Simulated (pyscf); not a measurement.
**Addition across a multiple bond or ene-type step: HI + H₂C=CH₂ → H₃C–CH₂–I**

Gas phase, singlet surface, charge 0. Bonds broken: I1–H2. Bonds formed: I1–C3, H2–C4. Structures and frequencies: ωB97X-D3(BJ)/def2-SVP in PySCF. MP2 and CC: frozen core, UHF for open shells. ΔMP2 is the change of the MP2 total energy from the triple- to the quadruple-zeta basis.

Transition state (Å):

```xyz
8

I      0.6447     2.1177    -0.0994
H     -0.6893     0.5103     0.3126
C      0.4438    -0.7773     0.6403
C     -0.9466    -0.6898     0.6194
H      1.0174    -1.0282    -0.2569
H      1.0193    -0.5676     1.5468
H     -1.4903    -1.0818    -0.2462
H     -1.4886    -0.6186     1.5679
```

One imaginary mode, 1546i cm⁻¹; descent along it reached the two sides named, in the forms told below.

| bond | change | reactant side (Å) | saddle | product side |
|---|---|---|---|---|
| I1–H2 | breaks | 1.616 | 2.129 | 3.0 |
| I1–C3 | forms | 4.2 | 3.0 | 2.150 |
| H2–C4 | forms | 2.6 | 1.265 | 1.099 |

Electronic energies relative to the separated reactants (kJ/mol):

```json
[
 {"level": "ωB97X-D3(BJ)/def2-TZVP", "barrier": "142.0", "reaction energy": "-123.0", "reverse barrier": "265.0"},
 {"level": "PBE/def2-TZVP", "barrier": "102.9", "reaction energy": "-109.7", "reverse barrier": "212.6"},
 {"level": "r²SCAN/def2-TZVP", "barrier": "108.8", "reaction energy": "-114.5", "reverse barrier": "223.4"},
 {"level": "B3LYP-D3(BJ)/def2-TZVP", "barrier": "121.5", "reaction energy": "-104.7", "reverse barrier": "226.2"},
 {"level": "PBE0-D3(BJ)/def2-TZVP", "barrier": "113.2", "reaction energy": "-124.4", "reverse barrier": "237.6"},
 {"level": "M06-2X/def2-TZVP", "barrier": "134.4", "reaction energy": "-113.8", "reverse barrier": "248.2"},
 {"level": "ωB97M-D3(BJ)/def2-TZVP", "barrier": "145.4", "reaction energy": "-104.3", "reverse barrier": "249.7"},
 {"level": "HF/def2-TZVP", "barrier": "179.1", "reaction energy": "-81.1", "reverse barrier": "260.2"},
 {"level": "MP2/def2-QZVPP", "barrier": "145.2", "reaction energy": "-124.0", "reverse barrier": "269.2"},
 {"level": "CCSD/def2-TZVPP", "barrier": "167.4", "reaction energy": "-102.0", "reverse barrier": "269.5"},
 {"level": "CCSD(T)/def2-TZVPP", "barrier": "154.9", "reaction energy": "-104.4", "reverse barrier": "259.3"},
 {"level": "CCSD(T)/def2-TZVPP + ΔMP2(QZVPP)", "barrier": "147.8", "reaction energy": "-108.1", "reverse barrier": "255.9"}
]
```

With CCSD(T)/def2-TZVPP + ΔMP2(QZVPP) energies and thermal terms (ideal gas, 1 atm, RRHO with modes under 100 cm⁻¹ raised to 100, one conformer, R ln 2 for chiral ones without a mode under 150 cm⁻¹), in kJ/mol:

```
T (K)    ΔH‡    ΔG‡     ΔH     ΔG
-----  -----  -----  -----  -----
298    146.1  182.9  -89.1  -49.8
600    146.4  220.2  -89.9   -9.5
900    148.1  256.7  -88.7  +30.5
1200   149.9  292.7  -86.6  +69.9
```

On the product side the descent ends in eclipsed iodoethane, the top of the methyl rotation and not a minimum, 14.7 kJ/mol over the staggered minimum and 250.3 kJ/mol under the saddle at ωB97X-D3(BJ)/def2-TZVP. One saddle was located; it need not be the lowest between these sides. The CCSD(T) − MP2 part came from the unnamed code, without density fitting, on the same reference. The frozen core leaves the outer d or s,p core shells of the metals and heavy elements correlated in the MP2 and CC values, and def2-TZVPP describes them poorly, which can shift differences by a few kcal/mol. Elements past Kr carry the def2 core potentials, without spin-orbit coupling.
